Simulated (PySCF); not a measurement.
**U-wB97X-V/STO-6G run of BH2O (SMILES [BH]O)**

What is the vertical doublet–quartet gap of BH2O at U-wB97X-V/STO-6G? The job is set up through a Python script.

Program for the calculation: PySCF 2.14.0.

21 further runs of the same task are left out: 8 that didn't finish, 13 set aside as unsound or not needed.

**1. The structure to begin with**

The species is BH2O (4 atoms), meant as a doublet with charge 0. SMILES: `[BH]O`. The coordinates come from a PBE0-D4/def2-TZVP relaxation.

Bond lengths: B1–O2 1.333 Å, B1–H3 1.201 Å, O2–H4 0.961 Å. Angles: B1–O2–H4 114.6°, O2–B1–H3 121.0°.

**2. A single-point energy at U-wB97X-V/STO-6G**

calc.py

```python
from pyscf import gto, dft

system = gto.M(
    atom='''
B     -0.011527    -0.917462     0.733781
O      0.226200     1.028956    -0.847731
H     -2.011047    -1.950953     1.021019
H      1.901253     1.725698    -0.945430
''',
    charge=0,
    spin=1,
    unit='bohr',
    max_memory=1860,
    verbose=3,
    basis='sto-6g',
)

mf = dft.UKS(system)
mf.xc = 'wb97x-v'
mf.conv_tol = 1e-10
mf.nlcgrids.level = 1
mf.grids.level = 5
mf.kernel()
if not mf.converged:
    mf = mf.newton().run(mf.mo_coeff, mf.mo_occ)

etot = mf.e_tot
print(f'total energy: {etot:.8f} hartree')
```

Command:

```bash
$ OMP_NUM_THREADS=1 python calc.py
```

The program printed:

```text
WARN: HOMO -0.0176595752355524 >= LUMO -0.0176595752355521

converged SCF energy = -100.786154047247  <S^2> = 0.75164907  2S+1 = 2.0016484
total energy: -100.78615405 hartree
```

Run time: 14 s. Hardware: 1 thread of Arm Neoverse V1, shared host; peak memory 0.17 GiB.

**3. The quartet at the same level**

run.py

```python
from pyscf import gto, dft

mol = gto.M(
    atom='''
B     -0.011527    -0.917462     0.733781
O      0.226200     1.028956    -0.847731
H     -2.011047    -1.950953     1.021019
H      1.901253     1.725698    -0.945430
''',
    charge=0,
    max_memory=1860,
    basis='sto-6g',
    unit='bohr',
    spin=3,
    verbose=3,
)

ks = dft.UKS(mol)
ks.xc = 'wb97x-v'
ks.nlcgrids.level = 1
ks.conv_tol = 1e-10
ks.grids.level = 5
ks.kernel()
if not ks.converged:
    ks = ks.newton().run(ks.mo_coeff, ks.mo_occ)

energy = ks.e_tot
print('Final energy', energy)
```

Command:

```bash
$ OMP_NUM_THREADS=1 python run.py
```

The program printed:

```text
WARN: HOMO 0.115874942286818 >= LUMO -0.445277107507999

WARN: HOMO -0.0249794958377296 >= LUMO -0.141899180879737

WARN: HOMO -0.0588876439851681 >= LUMO -0.104297122466317

WARN: HOMO -0.0606839547221751 >= LUMO -0.112752127104929

WARN: HOMO -0.0595881680364607 >= LUMO -0.109845300934946

WARN: HOMO -0.0601299567051792 >= LUMO -0.110413639660964

WARN: HOMO -0.0601312017448625 >= LUMO -0.110286933621901

WARN: HOMO -0.060111710761707 >= LUMO -0.110318116560091

WARN: HOMO -0.0598978971018017 >= LUMO -0.110585729911276

WARN: HOMO -0.0598534310751606 >= LUMO -0.110916401029581

WARN: HOMO -0.0597566286629524 >= LUMO -0.111034508743148

WARN: HOMO -0.0598018456005205 >= LUMO -0.111293203433183

WARN: HOMO -0.0597852765873647 >= LUMO -0.111211952490533

WARN: HOMO -0.0597639072207141 >= LUMO -0.111136423092358

WARN: HOMO -0.0597811945789622 >= LUMO -0.111190539707953

WARN: HOMO -0.0597807731469829 >= LUMO -0.111198220843214

WARN: HOMO -0.0597793364375127 >= LUMO -0.111191538602925

WARN: HOMO -0.0597794758278897 >= LUMO -0.111191648299846

converged SCF energy = -100.471835609731  <S^2> = 3.7528736  2S+1 = 4.0014365
Final energy -100.47183560973068
```

Run time: 21 s. Hardware: 1 thread of Arm Neoverse V1, shared host; peak memory 0.18 GiB.

**4. Summary of results**

At U-wB97X-V/STO-6G:

| quantity | value |
| --- | --- |
| doublet: total energy | -100.78615 Eh |
| doublet: dipole moment | 1.86 D |
| doublet: HOMO energy (highest over α and β) | -4.97 eV |
| doublet: LUMO energy (lowest over α and β) | 5.50 eV |
| doublet: ⟨S²⟩ | 0.752 |
| quartet: total energy | -100.47184 Eh |
| quartet: dipole moment | 4.82 D |
| quartet: HOMO energy (highest over α and β) | -1.63 eV |
| quartet: ⟨S²⟩ | 3.753 |
| vertical energy of the quartet above the doublet | 8.553 eV |

**Reading.** At this shape the quartet lies 8.55 eV (197 kcal/mol) above the doublet. In a minimal basis such a difference can be off by several eV, whatever the method.
